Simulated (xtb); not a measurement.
**GFN-FF run of C6H8 (SMILES C#CC/C=C\C)**

Aim: the energy change on altering one bond length of C6H8 at GFN-FF, from 2 runs. 

The results are computed with xtb 6.7.1.

5 further runs of the same task are left out: 5 set aside as unsound or not needed.

**1. The structure to begin with**

C6H8: 14 atoms, total charge 0, spin state singlet. As SMILES, `C#CC/C=C\C`. The shape is that of a GFN2-xTB optimisation. This is one conformer, not always the lowest.

Bond lengths: C1–C2 1.197 Å, C2–C3 1.452 Å, C3–C4 1.506 Å, C4–C5 1.324 Å, C5–C6 1.496 Å, C1–H7 1.049 Å, C3–H8 1.095 Å, C3–H9 1.093 Å, C4–H10 1.081 Å, C5–H11 1.081 Å, C6–H12 1.091 Å, C6–H13 1.090 Å, C6–H14 1.086 Å. Some angles: C1–C2–C3 178.3°, C2–C3–C4 110.5°, C3–C4–C5 123.7°, C4–C5–C6 124.2°, C2–C1–H7 178.9°, C2–C3–H8 108.4°, C2–C3–H9 108.8°, C4–C3–H8 110.2°, C4–C3–H9 110.3°, C3–C4–H10 116.2°.

**2. Energy and gradient at GFN-FF**

Input file coord:

```
$coord
      4.680851610698      1.538237065445      0.909808642701  c
      2.542361939027      1.312263615463      1.609309664993  c
     -0.077516565632      1.036533676618      2.379032910075  c
     -1.819447210051      1.534873352944      0.183794762881  c
     -2.176662139389     -0.075041024409     -1.698825991516  c
     -0.917594314335     -2.599620640603     -1.893637857704  c
      6.565494372049      1.745785685713      0.332402825322  h
     -0.350733168731     -0.888946066285      3.085771583424  h
     -0.462699441615      2.361987580431      3.916060550801  h
     -2.770357395963      3.342604261022      0.180506639424  h
     -3.451225718665      0.428419809714     -3.214726494168  h
     -1.434094258717     -3.797480236480     -0.297631864629  h
      1.130264092400     -2.380185643011     -1.865783294627  h
     -1.458641801076     -3.559431436561     -3.626063179716  h
$end
```

Run with:

```
$ xtb coord --grad -c 0 --gfnff | tee coord.out
```

The program printed, shortened:

```text
* xtb version 6.7.1
[...]
         ::                     SUMMARY                     ::
         :::::::::::::::::::::::::::::::::::::::::::::::::::::
         :: total energy              -2.530447450894 Eh    ::
         :: gradient norm              0.064132150447 Eh/a0 ::
         ::.................................................::
         :: bond energy               -2.670557516718 Eh    ::
         :: angle energy               0.001119614380 Eh    ::
         :: torsion energy             0.001287791144 Eh    ::
         :: repulsion energy           0.151149856214 Eh    ::
         :: electrostat energy        -0.005911102156 Eh    ::
         :: dispersion energy         -0.007096439004 Eh    ::
         :: HB energy                  0.000000000000 Eh    ::
         :: XB energy                  0.000000000000 Eh    ::
         :: bonded atm energy         -0.000439654754 Eh    ::
         :: external energy            0.000000000000 Eh    ::
         :: add. restraining           0.000000000000 Eh    ::
         :: total charge              -0.000000000000 e     ::
[...]
molecular dipole:
                 x           y           z       tot (Debye)
 q only:       -0.126      -0.123      -0.052       0.467
           -------------------------------------------------
          | TOTAL ENERGY               -2.530447450894 Eh   |
          | GRADIENT NORM               0.064132150447 Eh/α |
           -------------------------------------------------
########################################################################
[WARNING] Runtime exception occurred
-1- gfnff_setup: Could not read topology file.
########################################################################
[...]
```

Standard error:

```text
normal termination of xtb
```

Wall time 0.031 s (1 thread of Intel Xeon Platinum 8259CL at 2.50GHz (Skylake/Cascade Lake), shared host).

**3. The distorted shape at the same level**

Input file .CHRG:

```
0
```

Input file .UHF:

```
0
```

Input file mol.xyz:

```xyz
14

C      2.32736400     0.79752100     0.52729500
C      1.19572400     0.67794100     0.89745500
C     -0.19065600     0.53203100     1.30477500
C     -1.11244600     0.79574100     0.14310500
C     -1.30147600    -0.05618900    -0.85313500
C     -0.63520600    -1.39213900    -0.95622500
H      3.47431000     0.92383000     0.17590000
H     -0.33523600    -0.48688900     1.67876500
H     -0.39448600     1.23343100     2.11813500
H     -1.61564600     1.75235100     0.14136500
H     -1.97594600     0.21023100    -1.65531500
H     -0.90852600    -2.02601900    -0.11165500
H      0.44847400    -1.27601900    -0.94148500
H     -0.92151600    -1.90004900    -1.87298500
```

Run with:

```
$ xtb mol.xyz --gff --grad > run.log 2> xtb.err
```

The program printed, shortened:

```text
* xtb version 6.7.1
[...]
         ::                     SUMMARY                     ::
         :::::::::::::::::::::::::::::::::::::::::::::::::::::
         :: total energy              -2.517744731398 Eh    ::
         :: gradient norm              0.165368090414 Eh/a0 ::
         ::.................................................::
         :: bond energy               -2.650660947969 Eh    ::
         :: angle energy               0.001117910084 Eh    ::
         :: torsion energy             0.001287791144 Eh    ::
         :: repulsion energy           0.143796112382 Eh    ::
         :: electrostat energy        -0.005757818397 Eh    ::
         :: dispersion energy         -0.007075972967 Eh    ::
         :: HB energy                  0.000000000000 Eh    ::
         :: XB energy                  0.000000000000 Eh    ::
         :: bonded atm energy         -0.000451805676 Eh    ::
         :: external energy            0.000000000000 Eh    ::
         :: add. restraining           0.000000000000 Eh    ::
         :: total charge               0.000000000000 e     ::
[...]
molecular dipole:
                 x           y           z       tot (Debye)
 q only:       -0.139      -0.127      -0.053       0.496
           -------------------------------------------------
          | TOTAL ENERGY               -2.517744731398 Eh   |
          | GRADIENT NORM               0.165368090414 Eh/α |
           -------------------------------------------------
########################################################################
[WARNING] Runtime exception occurred
-1- gfnff_setup: Could not read topology file.
########################################################################
[...]
```

Standard error:

```text
normal termination of xtb
```

Run time: 0.03 s. Hardware: 1 thread of Intel Xeon Platinum 8259CL at 2.50GHz (Skylake/Cascade Lake), shared host.

**4. What came out**

Level: GFN-FF.

```
                                                         quantity          value
                      first shape: steric energy (arbitrary zero)    -2.53045 Eh
                 first shape: dipole moment (from atomic charges)         0.47 D
                                   first shape: dispersion energy  -18.63 kJ/mol
                            first shape: largest force on an atom     2.513 eV/Å
                  distorted shape: steric energy (arbitrary zero)    -2.51774 Eh
             distorted shape: dipole moment (from atomic charges)         0.50 D
                               distorted shape: dispersion energy  -18.58 kJ/mol
                        distorted shape: largest force on an atom     6.294 eV/Å
energy change with the C1–H7 bond stretched from 1.049 to 1.206 Å       0.346 eV
```

In words: With the C1–H7 bond stretched from 1.049 to 1.206 Å the energy rises by 0.35 eV (33.4 kJ/mol). The first shape isn't relaxed at this level, so the change isn't measured from a minimum. The largest force (first shape) is 2.51 eV/Å: the shape isn't a stationary point for this species at this level.
